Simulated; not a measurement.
One change: `C=C(Cl)OC` becomes `C=C(Cl)CC`.

PBE0-D4/def2-TZVP geometries, multiplicity 1. Each molecule was computed in one conformer, which needn't be the lowest.

```
                             property  `C=C(Cl)OC`
   HOMO energy (PBE0/def2-TZVPP) / eV        -7.06
  HOMO energy (B3LYP/def2-TZVPP) / eV        -6.83
  LUMO energy (B3LYP/def2-TZVPP) / eV        -0.09
HOMO energy (ωB97M-V/def2-TZVPP) / eV        -9.27
HOMO–LUMO gap (B3LYP/def2-TZVPP) / eV         6.75
LUMO energy (ωB97M-V/def2-TZVPP) / eV         2.28
```

(1) What does the change do to each property? (Estimate.)

## Answers

(1) The calculation gave: 
| property | `C=C(Cl)CC` | shift |
| --- | --- | --- |
| HOMO energy (PBE0/def2-TZVPP) / eV | -7.28 | -0.22 |
| HOMO energy (B3LYP/def2-TZVPP) / eV | -7.05 | -0.22 |
| LUMO energy (B3LYP/def2-TZVPP) / eV | -0.28 | -0.19 |
| HOMO energy (ωB97M-V/def2-TZVPP) / eV | -9.48 | -0.21 |
| HOMO–LUMO gap (B3LYP/def2-TZVPP) / eV | 6.77 | 0.02 |
| LUMO energy (ωB97M-V/def2-TZVPP) / eV | 2.04 | -0.24 |

B3LYP here is the variant with VWN-RPA as its local correlation; programs differ in this.

Positive LUMOs are unbound, so they and the gaps depend on the basis.

Wall-clock times of runs on species here (10 to 12 atoms): PBE0-D4/def2-TZVPP single point (2 runs), 2.1 to 3.1 s each; B97M-V/def2-TZVPP single point, 10 s; PBE0-D4/def2-TZVP relaxation (2 runs), 26 to 31 s each; PBE0-D4/def2-TZVP vibrational analysis, 2.9 min. They ran on 4 threads of Arm Neoverse V1 or Arm Neoverse V2. The hosts were shared, and the program was a development build.
